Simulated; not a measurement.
input.yaml

```yaml
crystal:
  lattice:
    - [-1.9737399452, 1.9775686366, 1.5994161229]
    - [1.9775686366, -1.9737399452, 1.5994161229]
    - [1.9712590843, 1.9712590843, -1.5947751057]
  atoms:
    - { symbol: Pa, position: [0.0, 0.0, 0.0] }
hamiltonian:
  xc: lda
  pseudopotentials:
    kind: paw
    paw:
      Pa: "pseudopotentials/Pa.paw"
basis:
  ecutwfc: 420
  fft_grid_basis: typed
kpoints:
  mp_grid: { grid: [21, 21, 18], shift: [0, 0, 0] }
magnetization:
  spin_polarized: false
scf:
  occupations: { method: fermi_dirac, width: 0.1 }
```

and its output:

```
Warning: the record states the generating functional pbe (its physics header spells it `PBE`), which answers neither for hamiltonian.xc's functional nor for the lda family's — results may be inconsistent (PPs are generated against a specific XC)
band count auto-derived: 16 (N_el = 13.0; filled up to band 7; 11 by the electrons, moments and atoms)
Engine: dft, x86_64-unknown-linux-gnu
Pseudopotentials: kind: paw
Pseudopotential: Pa, paw, valence charge 13, recommended cutoff 420 eV (normal) 
Functional definition: SPW92
  exchange = slater_x
  correlation = pw_c
Crystal: 1 atoms, lattice volume = 24.940 Å³
Basis set: ecut = 420 eV, 513 PW (Γ)
Bands: 16, of which v1, the nominal top of the filled ones, is band 7 counted from 1 (6 counted from 0)
Symmetry: 4 space group operations
Space group: C2/m (ITA 12), of the structure as read, at distance tolerance 2.9e-5 Å
k-points: 2090 of 7938
Non-local potential: Pa, projectors of the file, l = 0: 3, l = 1: 2, l = 2: 2, l = 3: 3
PAW form: soft (Blöchl's): semilocal exchange-correlation on the pseudo side does not see the compensation charge
PAW frozen core: Pa, regenerated for the run's functional, and the local potential with it (the file was generated under x = pbe(κ = 0.804, μ = 0.2195149727645171), c = pbe(β = 0.06672455060314922))
PAW one-centre angular grid: Pa, 590 points (default); XC on 64 Gauss nodes
Initial density: superposition of atomic densities (neutral atoms: chi_scale 0, normalization atom), corrected by the library's trained network
Initial wavefunctions: pseudopotential atomic-orbital guess
Functional: x = slater, c = lda
SCF iter   1: F=—  HF=-13278.850427 eV  |F-HF|=—  |Δ(HF+E_count)|=         —  Δρ=1.18e-2  dr2=1.50e-2  ethr=1.77e-3  ⟨swp⟩=5.7  Hψ=193510  notcnv=0
SCF iter   2: F=—  HF=-13278.849546 eV  |F-HF|=—  |Δ(HF+E_count)|=   8.81e-4  Δρ=6.81e-3  dr2=5.79e-3  ethr=1.15e-4  ⟨swp⟩=1.0  Hψ=50160  notcnv=0
SCF iter   3: F=—  HF=-13278.848974 eV  |F-HF|=—  |Δ(HF+E_count)|=   5.73e-4  Δρ=7.72e-4  dr2=1.36e-4  ethr=4.45e-5  ⟨swp⟩=1.7  Hψ=37237  notcnv=0
SCF iter   4: F=—  HF=-13278.848926 eV  |F-HF|=—  |Δ(HF+E_count)|=   4.78e-5  Δρ=2.70e-4  dr2=1.70e-5  ethr=1.05e-6  ⟨swp⟩=2.4  Hψ=46906  notcnv=0
SCF iter   5: F=—  HF=-13278.848921 eV  |F-HF|=—  |Δ(HF+E_count)|=   5.45e-6  Δρ=1.68e-5  dr2=2.40e-8  ethr=1.31e-7  ⟨swp⟩=2.2  Hψ=45196  notcnv=0
SCF iter   6: F=-13278.848921 eV  HF=-13278.848921 eV  |F-HF|=7.49e-10  |Δ(HF+E_count)|=   1.48e-8  Δρ=3.94e-6  dr2=1.96e-9  ethr=1.85e-10  ⟨swp⟩=1.0  Hψ=92642  notcnv=0
SCF 1 converged in 6 iterations: F = -13278.848921 eV  dr2 = 1.96e-9
SCF converged after 6 iterations
Free energy (F): -13278.848921 eV
Harris-Foulkes:  -13278.848921 eV  (|F-HF|=7.49e-10)
Internal energy: -13278.766543 eV  (E = F + TS)
E sigma→0 (E₀):  -13278.807732 eV
Entropy (-TS):   -0.082377 eV (-82.377 meV/atom)
Fermi energy:    19.800932 eV
--- Per-component energies (eV) ---
  E_band       = 58.732046
  E_kinetic    = 251.686986
  E_local      = -290.868297  (includes V_loc(G=0)·N_el)
  E_nonlocal   = 194.768965
  E_hartree    = 94.370526
  E_xc         = -235.330123
  E_vxc        = -180.754385  (∫ρ·V_xc dr)
  E_paw        = -12093.029558  (= ΣΔE_a)
  E_vpaw       = -104.841657  (= ΣTr[D̂ρ^β])
  E_aug_tail   = 0.000004  (compensation charges beyond the density's cutoff)
  E_ewald      = -1200.637244
  E_core_change = 0.272197  (= ΣΔE_core)
  E_smearing   = -0.082377  (= −TS)
  E_closure    = 0.000000  (closes the sum)
  Σ components = -13278.848921   (vs F -13278.848921, Δ=0.00e0)
```

Timing: the run behind this needed 7.9 s of wall time on 4 threads (processor not recorded). The program was a development build.
